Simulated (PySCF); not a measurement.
Cards and structures have been mixed up. Pair them.

Structures:
1. `C/C=C\C[O][GeH3]`
2. `[Cl][Ti+]1234([Cl])([Cl])<-[cH]5[cH]->1[cH]->2[cH-]->3[cH]->45`
3. `[NH+]#[C-]`

Card P (geometry PBE0-D3(BJ)/def2-SVP):
- Rotational constant B (linear): 45.201 GHz
- Static isotropic polarisability (wB97X-D/def2-SVPD): 17.5 au
- Point group: C∞v
- Lowest triplet excitation (Tamm–Dancoff) (TDA wB97X-D/def2-SVPD): 5.89 eV
- HOMO energy (wB97X-D/def2-SVPD): -11.12 eV
- Vertical ionisation energy (ΔSCF wB97X-D/def2-SVPD): 12.07 eV

Card Q (geometry PBE0-D3(BJ)/def2-SVP):
* Rotational constants A, B, C: 8.705, 0.711, 0.677 GHz
* Static isotropic polarisability (wB97X-D/def2-SVPD): 86.5 au
* Vertical ionisation energy (ΔSCF wB97X-D/def2-SVPD): 9.10 eV
* Lowest triplet excitation (Tamm–Dancoff) (TDA wB97X-D/def2-SVPD): 4.42 eV
* Point group: C1

Card R (geometry PBE0-D3(BJ)/def2-SVP):
* Rotational constants A, B, C: 0.946, 0.833, 0.827 GHz
* Static isotropic polarisability (wB97X-D/def2-SVPD): 127.9 au
* Strongest line among the 15 lowest singlet transitions (TDDFT wB97X-D/def2-SVPD): S8/S9 at 4.58 eV (271 nm, f = 0.055 summed over these states)
* Lowest triplet excitation (Tamm–Dancoff) (TDA wB97X-D/def2-SVPD): 3.28 eV
* Lowest singlet excitation (TDDFT wB97X-D/def2-SVPD): 3.43 eV (362 nm, f = 0.000)
* HOMO energy (wB97X-D/def2-SVPD): -9.72 eV

All species are isolated and taken at one optimised geometry, non-relativistic unless stated. Electronic properties by PySCF.

Q: Which card belongs to which structure?

A: P = 3, Q = 1, R = 2. What ties each card to its structure:
- 1 (card Q), C4H10GeO, monoisotopic mass 148.0 u, 6 heavy atoms: point group C1; an asymmetric top with C = 0.677 GHz, the lowest such constant on the cards; polarisability 86.5 au for 74 electrons.
- 2 (card R), C5H5Cl3Ti, monoisotopic mass 217.9 u, 9 heavy atoms: a nearly prolate symmetric top with C = 0.827 GHz; polarisability 127.9 au for 108 electrons, the largest shown.
- 3 (card P), CHN, monoisotopic mass 27.0 u, 2 heavy atoms: point group C∞v; a linear rotor with B = 45.201 GHz, the highest such constant on the cards; polarisability 17.5 au for 14 electrons, the smallest shown.

Wall time of the runs with 3 to 16 atoms in the input: PBE0-D3(BJ)/def2-SVP geometry optimisation (3 runs), 2.1 s to 8.2 min each; TDDFT wB97X-D/def2-SVPD (3 runs), 1.6 s to 3.6 min each. They ran on one thread of AMD EPYC or Arm Neoverse V1 (where recorded). This isn't a like-for-like benchmark. Some hosts were shared with other jobs.
